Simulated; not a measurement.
in.yaml

```yaml
crystal:
  periodic: [false, false, false]
  atoms:
    - {symbol: Cl, position_ang: [0.000000, -0.224282, 1.993212]}
    - {symbol: C, position_ang: [0.000000, 0.873891, 0.661996]}
    - {symbol: Ga, position_ang: [0.000000, -0.064009, -1.142342]}
    - {symbol: H, position_ang: [0.000000, 1.903187, 1.023017]}
basis:
  gaussian: {orbitals: cc-pVTZ}
total_charge: 1
magnetization: {spin_polarized: true, initial_magnetization: 2}
hamiltonian: {xc: {name: r2SCAN}}
```

```sh
$ dft run in.yaml --threads 2 --pin off --events-out ev --progress --plain --max-ram 24576MiB --backend cuda --devices 0, --max-vram 18GiB
```

Log:

```
860 factors; their error is unknown
mean field evaluation 1: about -65929.0181 eV, gradient 5.2e1 eV
mean field evaluation 2: about -65851.0519 eV, gradient 1.0e2 eV
mean field evaluation 4: about -65941.1658 eV, gradient 1.8e1 eV
mean field evaluation 8: about -65943.7656 eV, gradient 1.8e-1 eV
mean field evaluation 16: about -65943.7432 eV, gradient 1.6e-3 eV
mean field -65943.74321710 eV, -2423.3878649539 hartree, gradient 5.1e-5 eV, S^2 2.017359; 0 other end points of the search recorded, 0 dependent functions left out
reference -65943.74323162 eV, -2423.3878654874 hartree; 28, 26 occupied and 93, 95 virtual orbitals, 860 factors
Total energy: -65943.74323162 eV, -2423.3878654874 hartree
```

Ran on 2 threads of AMD EPYC 7R13 with a shared H100 80 GB, shared host: 3.1 s wall, 0.81 GiB peak host memory.
